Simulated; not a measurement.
The same path of ClH3MgO (6 atoms, charge 0, multiplicity 1) was run twice with different band settings. Lost on the way: H4–O5. Made: H2–H4.

The calculation used RKS PBE-D4/def2-SVPD.

Relaxed end points:

```xyz
6
Properties=species:S:1:pos:R:3
Mg -0.658 0.166 -0.896
H -1.464 1.547 -1.488
Cl -0.043 -2.056 -0.944
H 0.838 0.786 1.570
O 0.503 0.242 0.841
H 0.823 -0.686 0.917
```

```xyz
6
Properties=species:S:1:pos:R:3
Mg 0.017 -0.689 -0.276
H -0.888 1.353 -0.719
Cl -0.928 -1.635 -2.063
H -0.484 1.489 -0.069
O 0.859 -0.074 1.219
H 1.423 -0.444 1.907
```

Common settings: movable images 7; climbing image yes; spring 5.0 eV/Å²; start path through a guess of the saddle point; force threshold 0.05 eV/Å; iteration limit 60; end points relaxed.

| run | optimiser | largest step |
| --- | --- | --- |
| 1 | quadratic models (default) | default |
| 2 | fire | 0.02 Å |

(1) What does each run give, and how far can it be trusted?

Answers

(1) Run 1: converged after 12 iterations, highest image 0.452 eV above the first end. A vibrational analysis at the climbing image gives one clearly imaginary mode, 911i cm⁻¹: a first-order saddle point.
Run 2: converged after 59 iterations, highest image 0.452 eV above the first end. Another band between the same ends (7 images) ends at a top of the same energy, where a vibrational analysis finds 1 clearly imaginary mode.
The orbitals stay closed-shell, which can raise the energy where a bond breaks towards radicals; this wasn't checked here.

Wall time of the runs: PBE-D4/def2-SVPD relaxation (2 runs, 6 atoms), 7 to 16 s each; PBE-D4/def2-SVPD vibrational analysis, 15 s; PBE-D4/def2-SVPD path search (2 runs, 6 atoms), 58 s to 4.1 min each. They ran on 2 threads of Intel Xeon 6975P-C (Granite Rapids). This isn't a like-for-like benchmark. The hosts were shared with other jobs. The program was a development build.
